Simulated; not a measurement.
Input file:

```yaml
crystal:
  periodic: [false, false, false]
  atoms:
    - {symbol: C, position_ang: [0.107235, -0.354136, 1.640213]}
    - {symbol: Si, position_ang: [-0.057640, 0.313656, 0.046159]}
    - {symbol: C, position_ang: [0.018981, -0.366993, -1.533311]}
    - {symbol: H, position_ang: [0.102089, -0.146738, -2.560041]}
basis:
  gaussian: {orbitals: cc-pVDZ, fitting: {mean_field: def2-universal-jkfit}}
magnetization: {spin_polarized: false, initial_magnetization: 3}
correlation: {method: bccd_t, electrons: valence}
output: {forces: true}
```

```sh
$ dft run in.yaml --threads 1 --pin off --events-out ev --progress --plain --max-ram 2393MiB
```

Output:

```
296 factors; integrals over basis functions are off by at most 2.3e-1 eV
mean field evaluation 1: about -9927.9380 eV, gradient 1.6e1 eV
mean field evaluation 2: about -9927.9448 eV, gradient 1.8e1 eV
mean field evaluation 4: about -9929.8013 eV, gradient 3.0e0 eV
mean field evaluation 8: about -9930.1575 eV, gradient 3.1e-1 eV
mean field evaluation 16: about -9930.1623 eV, gradient 4.6e-2 eV
mean field evaluation 32: about -9930.1612 eV, gradient 1.7e-1 eV
mean field evaluation 64: about -9930.1963 eV, gradient 7.9e-1 eV
mean field evaluation 96: about -9929.3739 eV, gradient 7.3e0 eV
mean field evaluation 128: about -9930.2075 eV, gradient 1.2e-1 eV
mean field evaluation 160: about -9929.3868 eV, gradient 5.2e0 eV
...
mean field -9930.21898329 eV, -364.9288166917 hartree, gradient 7.7e-6 eV, S^2 3.750000; 19 other end points of the search recorded, 0 dependent functions left out
...
determinant -9930.21898329 eV, -364.9288166917 hartree, with singles and doubles -9939.52748063 eV, -365.2708976593 hartree
determinant -9930.21184600 eV, -364.9285544012 hartree, with singles and doubles -9938.92218800 eV, -365.2486535656 hartree
determinant -9930.17905243 eV, -364.9273492595 hartree, with singles and doubles -9939.49973255 eV, -365.2698779364 hartree
determinant -9930.16060853 eV, -364.9266714589 hartree, with singles and doubles -9939.64952936 eV, -365.2753828676 hartree
determinant -9930.13271195 eV, -364.9256462784 hartree, with singles and doubles -9939.03549568 eV, -365.2528175460 hartree
determinant -9930.00566052 eV, -364.9209772245 hartree, with singles and doubles -9939.65427829 eV, -365.2755573876 hartree
determinant -9929.95565413 eV, -364.9191395237 hartree, with singles and doubles -9939.03055918 eV, -365.2526361331 hartree
determinant -9929.81276510 eV, -364.9138884485 hartree, with singles and doubles -9939.55209422 eV, -365.2718021921 hartree
determinant -9928.89857353 eV, -364.8802925282 hartree, with singles and doubles -9937.45288877 eV, -365.1946578150 hartree
determinant -9928.49386822 eV, -364.8654198824 hartree, with singles and doubles -9936.85251078 eV, -365.1725943305 hartree
determinant -9928.38557673 eV, -364.8614402433 hartree, with singles and doubles -9936.84223644 eV, -365.1722167555 hartree
determinant -9930.21898329 eV, -364.9288166917 hartree, with singles and doubles -9939.68956961 eV, -365.2768543197 hartree
determinant -9930.17905243 eV, -364.9273492595 hartree, with singles and doubles -9939.68524401 eV, -365.2766953568 hartree
determinant -9930.16060853 eV, -364.9266714589 hartree, with singles and doubles -9939.70439647 eV, -365.2773991967 hartree
determinant -9930.00566052 eV, -364.9209772245 hartree, with singles and doubles -9939.68796937 eV, -365.2767955119 hartree
determinant -9929.81276510 eV, -364.9138884485 hartree, with singles and doubles -9939.64968460 eV, -365.2753885726 hartree
determinant -9929.31594062 eV, -364.8956304855 hartree, with singles and doubles -9939.67788494 eV, -365.2764249159 hartree
determinant -9929.31594062 eV, -364.8956304855 hartree, with singles and doubles -9939.67927768 eV, -365.2764760982 hartree
unrestricted determinant -9932.39187169 eV, -365.0086688675 hartree, S^2 4.8291
7 core orbitals not correlated: weight in the atoms' cores, before any rotation towards them, 1.000 or more for the frozen orbitals, at most 0.000 for the correlated occupied ones
reference -9930.16060853 eV, -364.9266714589 hartree; 8, 5 occupied and 36, 39 virtual orbitals, 296 factors
second order -7.82841521 eV of doubles, -0.19840871 eV of singles
...
cycle  19  -9.60931770 eV  change    3.0e-5 eV  update   6.3e-5
cycle  20  -9.60933131 eV  change   -1.4e-5 eV  update   4.7e-5
cycle  21  -9.60931021 eV  change    2.1e-5 eV  update   3.5e-5
cycle  22  -9.60930549 eV  change    4.7e-6 eV  update   2.4e-5
cycle  23  -9.60930399 eV  change    1.5e-6 eV  update   1.4e-5
cycle  24  -9.60930524 eV  change   -1.2e-6 eV  update   8.7e-6
cycle  25  -9.60930226 eV  change    3.0e-6 eV  update   5.4e-6
cycle  26  -9.60930469 eV  change   -2.4e-6 eV  update   3.5e-6
cycle  27  -9.60930351 eV  change    1.2e-6 eV  update   2.2e-6
cycle  28  -9.60930465 eV  change   -1.1e-6 eV  update   1.2e-6
perturbative correction -0.47625851 eV, -0.0175021775 hartree
the calculation of the forces begins
Total energy: -9940.24617169 eV, -365.2973090689 hartree
Atom 0 at     0.107235    -0.354136     1.640213 Å, force     0.030696    -0.352159     0.958292 eV/Å
Atom 1 at    -0.057640     0.313656     0.046159 Å, force    -0.048340     0.456421    -0.741283 eV/Å
Atom 2 at     0.018981    -0.366993    -1.533311 Å, force    -0.002860    -0.562207     1.483916 eV/Å
Atom 3 at     0.102089    -0.146738    -2.560041 Å, force     0.020504     0.457945    -1.700925 eV/Å
Dipole moment:    -0.011327     0.187588    -0.196930 e Å
```

Forces (eV/Å):
```
C    0.031 -0.352  0.958
Si  -0.048  0.456 -0.741
C   -0.003 -0.562  1.484
H    0.021  0.458 -1.701
```

The singles that turn the determinant into the Brueckner one have T1 = 0.153.

Ran on 1 thread of AMD EPYC 9R14, shared host: 18 s wall, 0.21 GiB peak host memory.
